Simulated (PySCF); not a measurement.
Core binding energy against partial charge

Compound: chlorodiacetylene, C₄HCl.
Structure used (PBE0-D3(BJ)/def2-SVP), in Å, numbered top down from 1:
```
atom  x, y, z in Å
C1    -1.9622    0.2629    0.3695
C2    -0.7650    0.1025    0.2225
C3     0.5826   -0.0776    0.0571
C4     1.7804   -0.2394   -0.0893
Cl5    3.3834   -0.4532   -0.2860
H6    -3.0192    0.4049    0.4993
```

Binding energies: PySCF 2.14.0, delta-SCF UKS SCAN, pcX-2 on the ionised atom, pcseg-1 elsewhere, spin-free X2C. Charges: PBE0/pcSseg-1 ground-state density, for the ionised atom.

```
atom             environment  C 1s (eV)  Mulliken (e)  IAO (e)  Hirshfeld (e)  ESP (e)
  C1  terminal alkyne carbon     290.49        -0.307   -0.189         -0.073   -0.343
  C3           alkyne carbon     291.42        +0.210   -0.062         -0.048   +0.121
  C2           alkyne carbon     291.47        +0.304   -0.029         -0.039   -0.022
  C4           alkyne carbon     291.94        -0.247   -0.102         -0.036   -0.196
```

Problem. How well does each charge scheme correlate with the binding energies over these sites?

Solution. Hirshfeld: r = 0.97, slope 34.3 eV per e; IAO: r = 0.69, slope 6.1 eV per e; ESP: r = 0.48, slope 1.4 eV per e; Mulliken: r = 0.30, slope 0.6 eV per e. Hirshfeld charges have the highest r, on only 4 points.

Problem. The point-charge model writes a binding energy as kq + V + constant, with V the potential of the other atoms' charges at the site. What does it give with the IAO charges?

Solution. V = Σ 14.40 eV Å × q/r over all other atoms: +2.22 eV at C1, -0.87 eV at C3, -1.55 eV at C2, +0.52 eV at C4. Fitting binding energy − V to q gives k = 29.9 eV per e and leaves an rms residual of 0.23 eV, against 0.38 eV for the fit on q alone. The model has no term for differences in relaxation between sites.

The unrestricted hole states depart most from a pure doublet (⟨S²⟩ = 0.75; over 0.85 named) for C 1s of C1 (0.89), C 1s of C3 (0.95), C 1s of C2 (0.97) and C 1s of C4 (0.96), which makes these values less certain. Geometry: PBE0-D3(BJ)/def2-SVP; no solvent, vibrations or thermal averaging.

Of two timed runs behind this (inputs of 6 atoms), the shorter took 11 s of wall time and the longer 25 s, on one thread (processor not recorded). Of these: PBE0/pcSseg-1 NMR shielding, 11 s.
